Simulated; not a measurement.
in.yaml

```yaml
crystal:
  periodic: [false, false, false]
  atoms:
    - {symbol: Al, position_ang: [0.000000, 0.000000, 0.000000]}
    - {symbol: Al, position_ang: [0.000000, 0.000000, 8.474000]}
basis:
  gaussian: {orbitals: cc-pVTZ}
total_charge: 1
magnetization: {spin_polarized: false, initial_magnetization: 3}
correlation: {method: bccd, electrons: outside_noble_gas, diis_vectors: 2}
output: {forces: true}
```

```sh
$ dft run in.yaml --threads 1 --pin off --events-out ev --progress --plain --max-ram 2393MiB
```

The program prints:

```
434 factors; integrals over basis functions are off by at most 7.6e-5 eV
mean field evaluation 1: about -13151.2898 eV, gradient 2.5e0 eV
mean field evaluation 2: about -13151.2959 eV, gradient 2.6e0 eV
mean field evaluation 4: about -13151.4514 eV, gradient 6.9e-1 eV
mean field evaluation 8: about -13151.4582 eV, gradient 7.7e-2 eV
mean field evaluation 16: about -13153.9877 eV, gradient 9.4e0 eV
mean field evaluation 32: about -13151.4582 eV, gradient 7.3e-2 eV
mean field evaluation 64: about -13151.2898 eV, gradient 2.5e0 eV
mean field evaluation 96: about -13154.1089 eV, gradient 1.3e-6 eV
mean field evaluation 128: about -13153.0006 eV, gradient 7.0e0 eV
mean field evaluation 160: about -13155.7191 eV, gradient 1.2e0 eV
...
mean field -13155.74920105 eV, -483.4648658514 hartree, gradient 2.3e-6 eV, S^2 3.750000; 23 other end points of the search recorded, 0 dependent functions left out
...
determinant -13155.74920105 eV, -483.4648658514 hartree, with singles and doubles -13157.23531789 eV, -483.5194796381 hartree
determinant -13155.69533610 eV, -483.4628863509 hartree, with singles and doubles -13157.18484109 eV, -483.5176246499 hartree
determinant -13154.52265406 eV, -483.4197910811 hartree, with singles and doubles -13156.17088611 eV, -483.4803624915 hartree
determinant -13154.51611926 eV, -483.4195509317 hartree, with singles and doubles -13156.17008201 eV, -483.4803329417 hartree
determinant -13154.46335895 eV, -483.4176120258 hartree, with singles and doubles -13156.12098342 eV, -483.4785286015 hartree
determinant -13154.46238476 eV, -483.4175762250 hartree, with singles and doubles -13156.12120444 eV, -483.4785367238 hartree
determinant -13154.46146540 eV, -483.4175424391 hartree, with singles and doubles -13156.11951749 eV, -483.4784747296 hartree
determinant -13154.11057065 eV, -483.4046472949 hartree, with singles and doubles -13156.12951980 eV, -483.4788423078 hartree
determinant -13154.10893603 eV, -483.4045872239 hartree, with singles and doubles -13156.12848566 eV, -483.4788043038 hartree
determinant -13154.06400225 eV, -483.4029359377 hartree, with singles and doubles -13156.08252634 eV, -483.4771153299 hartree
determinant -13154.06248837 eV, -483.4028803038 hartree, with singles and doubles -13156.08092342 eV, -483.4770564239 hartree
determinant -13151.45851532 eV, -483.3071860592 hartree, with singles and doubles -13156.11308623 eV, -483.4782383853 hartree
determinant -13155.74920105 eV, -483.4648658514 hartree, with singles and doubles -13157.21207732 eV, -483.5186255627 hartree
determinant -13155.69533610 eV, -483.4628863509 hartree, with singles and doubles -13157.15894654 eV, -483.5166730425 hartree
10 core orbitals not correlated: weight in the atoms' cores, before any rotation towards them, 1.000 or more for the frozen orbitals, at most 0.000 for the correlated occupied ones
reference -13155.74920105 eV, -483.4648658514 hartree; 4, 1 occupied and 54, 57 virtual orbitals, 434 factors
second order -1.00161505 eV of doubles, -0.00000002 eV of singles
...
cycle   4  -1.46283042 eV  change    6.4e-6 eV  update   3.8e-6
cycle   5  -1.46282943 eV  change    9.9e-7 eV  update   2.6e-6
cycle   6  -1.46282851 eV  change    9.2e-7 eV  update   1.6e-6
cycle   7  -1.46282793 eV  change    5.8e-7 eV  update   1.4e-6
cycle   8  -1.46282760 eV  change    3.3e-7 eV  update   7.9e-7
cycle   9  -1.46282791 eV  change   -3.1e-7 eV  update   2.5e-7
cycle  10  -1.46282808 eV  change   -1.7e-7 eV  update   1.7e-7
cycle  11  -1.46282823 eV  change   -1.5e-7 eV  update   7.2e-8
cycle  12  -1.46282819 eV  change    3.7e-8 eV  update   5.3e-8
cycle  13  -1.46282822 eV  change   -3.1e-8 eV  update   2.8e-8
the calculation of the forces begins
Total energy: -13157.21202927 eV, -483.5186237971 hartree
Atom 0 at     0.000000     0.000000     0.000000 Å, force     0.000000    -0.000000     0.011640 eV/Å
Atom 1 at     0.000000     0.000000     8.474000 Å, force     0.000000     0.000000    -0.011640 eV/Å
Dipole moment:     0.000000    -0.000000    -4.140980 e Å
```

Forces (eV/Å):
```
Al   0.000  0.000  0.012
Al   0.000  0.000 -0.012
```

Ran on 1 thread of Arm Neoverse N1, shared host: 28 s wall, 0.29 GiB peak host memory.
